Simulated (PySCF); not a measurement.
C3H2O: acetylene and carbon monoxide

Made of acetylene and carbon monoxide. The whole: neutral, singlet.

Parts: 1 = acetylene (C#C), atoms 1–4; 2 = carbon monoxide ([C-]#[O+]), atoms 5–6.

```xyz
6

C    -0.765   -0.312    0.189
C     0.383   -0.169    0.499
H    -1.785   -0.440   -0.086
H     1.405   -0.039    0.768
C     1.214    1.386   -2.536
O     0.233    1.735   -2.958
```
(Å; atoms numbered from 1)

In these coordinates C2···C5 is 3.509 Å. Part 2 is then moved rigidly along that line, all else held; at short range other atoms may come into contact.

The starting structure comes from a short search with a few starts; no frequency run checks that it is a minimum, and another way of binding may lie lower.

Method: CCSD(T)/aug-cc-pVDZ and MP2/aug-cc-pVTZ, aug-cc-pVQZ counterpoise interaction energy, frozen core, gas phase (PySCF). Geometry: PBE0-D3(BJ)/def2-TZVPD.

Counterpoise energies in kcal/mol, cluster less the parts frozen as they stand in it; small is aug-cc-pVDZ, large aug-cc-pVQZ. Estimated limit: HF in aug-cc-pVQZ, MP2 correlation extrapolated as X⁻³ from aug-cc-pVTZ and aug-cc-pVQZ, and CCSD(T) less MP2 in aug-cc-pVDZ; it isn't the exact limit.

Results

| C2···C5 (Å) | HF large | MP2 large | SCS-MP2 large | CCSD(T) small | CCSD(T) limit est. |
| --- | --- | --- | --- | --- | --- |
| 3.158 | 1.20 | -0.46 | -0.09 | 0.03 | -0.40 |
| 3.334 | 0.53 | -0.69 | -0.41 | -0.37 | -0.65 |
| 3.509 | 0.16 | -0.74 | -0.53 | -0.53 | -0.71 |
| 3.684 | -0.03 | -0.70 | -0.54 | -0.56 | -0.68 |
| 3.860 | -0.13 | -0.63 | -0.50 | -0.53 | -0.61 |
| 4.386 | -0.17 | -0.38 | -0.32 | -0.34 | -0.37 |
| 5.263 | -0.09 | -0.15 | -0.13 | -0.14 | -0.15 |
| 7.018 | -0.02 | -0.03 | -0.03 | -0.03 | -0.03 |

The 8 runs took 26 min in all, one thread each of Arm Neoverse N1 on a shared host, launched as `OMP_NUM_THREADS=1 python cluster_run.py task.json out`.
